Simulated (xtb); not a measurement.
C$_{2}$H$_{4}$Cl, charge -1, triplet, at a GFN2-xTB geometry of the parent state (a higher spin typed on purpose: for a closed-shell molecule this is an excited state); GFN0-xTB (xtb).

Here is a job for xtb.
```
$ xtb mol.xyz --gfn 0 --chrg -1 --uhf 2 --json

# file mol.xyz
7

C     -0.04236295     0.94301768     0.11643630
C      1.46068694     0.70302549    -0.00366344
Cl    -0.80766603    -0.77835367     0.01458756
H     -0.36931829     1.35703846    -0.87902207
H      1.94738318     1.68689299    -0.01568052
H      1.83394692     0.15833098     0.87083844
H      1.80836665     0.15349103    -0.90076143
```

It wrote (shortened):

```
   ID    Z sym.   atoms
    1    6 C      1, 2
    2   17 Cl     3
    3    1 H      4-7

           -------------------------------------------------
          |                Calculation Setup                |
           -------------------------------------------------

           -------------------------------------------------
          |                 G F N 0 - x T B                 |
           -------------------------------------------------

          ...................................................
          :                      SETUP                      :
          :.................................................:
          :  # basis functions                  26          :
          :  # atomic orbitals                  25          :
          :  # shells                           15          :
          :  # electrons                        20          :
          :  electronic temp.          300.0000000     K    :
          :  accuracy                    1.0000000          :
          :  -> integral cutoff          0.2500000E+02      :
          :  -> integral neglect         0.1000000E-07      :
          ...................................................

         :::::::::::::::::::::::::::::::::::::::::::::::::::::
         ::                     SUMMARY                     ::
         :::::::::::::::::::::::::::::::::::::::::::::::::::::
         :: total energy             -11.946459608632 Eh    ::
         :: gradient norm              0.149491398307 Eh/a0 ::
         :: HOMO-LUMO gap              2.480144902307 eV    ::
         ::.................................................::
         :: H0 energy                -10.892669678109 Eh    ::
         :: repulsion energy           0.081580270061 Eh    ::
         :: electrostat energy        -1.133757338702 Eh    ::
         :: -> Gsolv                   0.000000000000 Eh    ::
         ::    -> Gsasa                0.000000000000 Eh    ::
         ::    -> Gshift               0.000000000000 Eh    ::
         :: dispersion energy         -0.001612861881 Eh    ::
         :: short-range corr.          0.000000000000 Eh    ::
         :: add. restraining           0.000000000000 Eh    ::
         :: total charge              -1.000000000000 e     ::
         :::::::::::::::::::::::::::::::::::::::::::::::::::::

           -------------------------------------------------
          |                Property Printout                |
           -------------------------------------------------

    * Orbital Energies and Occupations

         #    Occupation            Energy/Eh            Energy/eV
      -------------------------------------------------------------
         1        2.0000           -0.9695591             -26.3830
         2        2.0000           -0.6272995             -17.0697
         3        2.0000           -0.5939702             -16.1628
         4        2.0000           -0.5402865             -14.7019
         5        2.0000           -0.5340786             -14.5330
         6        2.0000           -0.5011932             -13.6382
         7        2.0000           -0.4829501             -13.1417
         8        2.0000           -0.4496140             -12.2346
         9        2.0000           -0.4345906             -11.8258
        10        1.0000           -0.3866433             -10.5211
        11        1.0000           -0.2389428              -6.5020 (HOMO)
        12                         -0.1477991              -4.0218 (LUMO)
        13                         -0.1082416              -2.9454
        14                         -0.0886021              -2.4110
        15                         -0.0825401              -2.2460
        16                         -0.0627864              -1.7085
        17                         -0.0568689              -1.5475
        18                         -0.0551520              -1.5008
        19                         -0.0526164              -1.4318
        20                          0.0381871               1.0391
        21                          0.0678669               1.8468
        22                          0.1704433               4.6380
       ...                                ...                  ...
        25                          0.3422052               9.3119
      -------------------------------------------------------------
                  HL-Gap            0.0911436 Eh            2.4801 eV
             Fermi-level            0.0000000 Eh            0.0000 eV

     #   Z          covCN         q      C6AA      α(0)
     1   6 C        2.766    -0.247    36.564     9.871
     2   6 C        3.778    -0.184    26.979     7.490
     3  17 Cl       0.906    -0.477   112.711    16.229
     4   1 H        0.918     0.016     2.793     2.614
     5   1 H        0.924    -0.059     4.314     3.248
     6   1 H        0.924    -0.022     3.460     2.909
     7   1 H        0.922    -0.028     3.602     2.968

 Mol. C6AA /au·bohr⁶  :        861.027970
 Mol. C8AA /au·bohr⁸  :      24033.602571
 Mol. α(0) /au        :         45.328381

Wiberg/Mayer (AO) data.
largest (>0.10) Wiberg bond orders for each atom

 ---------------------------------------------------------------------------
     #   Z sym  total        # sym  WBO       # sym  WBO       # sym  WBO
 ---------------------------------------------------------------------------
     1   6 C    3.118 --     2 C    1.052     3 Cl   1.029     4 H    0.999
     2   6 C    3.978 --     1 C    1.052     5 H    0.976     6 H    0.974
                             7 H    0.953
     3  17 Cl   1.123 --     1 C    1.029
     4   1 H    1.037 --     1 C    0.999
     5   1 H    0.998 --     2 C    0.976
     6   1 H    0.991 --     2 C    0.974
     7   1 H    0.985 --     2 C    0.953
 ---------------------------------------------------------------------------

Topologies differ in total number of bonds
Writing topology from bond orders to xtbtopo.mol

 dipole moment from electron density (au)
     X       Y       Z
   1.2897   0.4195  -0.2482  total (Debye):    3.504

           -------------------------------------------------
          | TOTAL ENERGY              -11.946459608632 Eh   |
          | GRADIENT NORM               0.149491398307 Eh/α |
          | HOMO-LUMO GAP               2.480144902307 eV   |
           -------------------------------------------------

normal termination of xtb
```
